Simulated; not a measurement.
Born–Oppenheimer molecular dynamics of BH$_{3}$O (5 atoms, charge 0, multiplicity 1). It starts from a relaxed structure.

These are results of RKS CAM-B3LYP-D4/def2-SVP, not measurements.

| Property | Result |
| --- | --- |
| ensemble | NVT, Langevin thermostat |
| time step | 0.25 fs |
| steps asked | 250 |
| set temperature | 2000 K |
| friction | 0.001 /fs |
| seed | 633369 |

First frame:

```xyz
5
Properties=species:S:1:pos:R:3
B -0.018 -0.024 0.010
O -0.002 -0.109 1.350
H -0.879 -0.175 1.747
H 1.052 0.061 -0.539
H -1.063 -0.034 -0.601
```

Q: What does the run give?

A: All steps were run.

| Quantity | Value |
| --- | --- |
| steps done | 250 |
| time covered | 62.5 fs |
| mean temperature over the second half | 1281 K |
| spread of the potential energy over the second half | 25.2 meV per atom |
| mean potential energy of the second half above the start | 89.6 meV per atom |

The mean temperature of the second half is 36 % below the set value. A run of 0.062 ps of so small a system gives no equilibrium averages.

Q: What happens to the structure?

A: The same pairs are bonded in the first frame and the last. Pairs count as bonded within 1.25 times the sum of covalent radii (0.12 Å more for H–H). Another seed would give other details.

Q: How do temperature and energy run in time?

A: 
```json
{"time (fs)": "0", "T (K)": "1600", "potential energy less start (eV)": "0.000"}
{"time (fs)": "2", "T (K)": "1087", "potential energy less start (eV)": "0.315"}
{"time (fs)": "4", "T (K)": "976", "potential energy less start (eV)": "0.448"}
{"time (fs)": "6", "T (K)": "651", "potential energy less start (eV)": "0.652"}
{"time (fs)": "8", "T (K)": "834", "potential energy less start (eV)": "0.533"}
{"time (fs)": "10", "T (K)": "738", "potential energy less start (eV)": "0.609"}
{"time (fs)": "12", "T (K)": "1339", "potential energy less start (eV)": "0.267"}
{"time (fs)": "14", "T (K)": "1468", "potential energy less start (eV)": "0.237"}
{"time (fs)": "16", "T (K)": "1217", "potential energy less start (eV)": "0.429"}
{"time (fs)": "18", "T (K)": "1243", "potential energy less start (eV)": "0.398"}
{"time (fs)": "20", "T (K)": "1007", "potential energy less start (eV)": "0.543"}
{"time (fs)": "22", "T (K)": "1100", "potential energy less start (eV)": "0.441"}
{"time (fs)": "24", "T (K)": "886", "potential energy less start (eV)": "0.575"}
{"time (fs)": "26", "T (K)": "1601", "potential energy less start (eV)": "0.115"}
{"time (fs)": "28", "T (K)": "1210", "potential energy less start (eV)": "0.402"}
{"time (fs)": "30", "T (K)": "1091", "potential energy less start (eV)": "0.469"}
{"time (fs)": "32", "T (K)": "831", "potential energy less start (eV)": "0.660"}
{"time (fs)": "34", "T (K)": "1160", "potential energy less start (eV)": "0.461"}
{"time (fs)": "36", "T (K)": "1000", "potential energy less start (eV)": "0.589"}
{"time (fs)": "38", "T (K)": "1180", "potential energy less start (eV)": "0.510"}
{"time (fs)": "40", "T (K)": "1467", "potential energy less start (eV)": "0.316"}
{"time (fs)": "42", "T (K)": "1095", "potential energy less start (eV)": "0.585"}
{"time (fs)": "44", "T (K)": "1348", "potential energy less start (eV)": "0.427"}
{"time (fs)": "46", "T (K)": "1346", "potential energy less start (eV)": "0.419"}
{"time (fs)": "48", "T (K)": "1682", "potential energy less start (eV)": "0.217"}
{"time (fs)": "50", "T (K)": "1096", "potential energy less start (eV)": "0.572"}
{"time (fs)": "52", "T (K)": "1458", "potential energy less start (eV)": "0.306"}
{"time (fs)": "54", "T (K)": "1320", "potential energy less start (eV)": "0.480"}
{"time (fs)": "56", "T (K)": "1303", "potential energy less start (eV)": "0.459"}
{"time (fs)": "58", "T (K)": "1296", "potential energy less start (eV)": "0.486"}
{"time (fs)": "60", "T (K)": "1514", "potential energy less start (eV)": "0.322"}
{"time (fs)": "62", "T (K)": "1398", "potential energy less start (eV)": "0.395"}
```

Time of the run: 2.1 min on 1 thread of AMD EPYC 7R43 64-Core Processor (Zen 3), with other jobs on the host, peak memory 0.1 GiB.
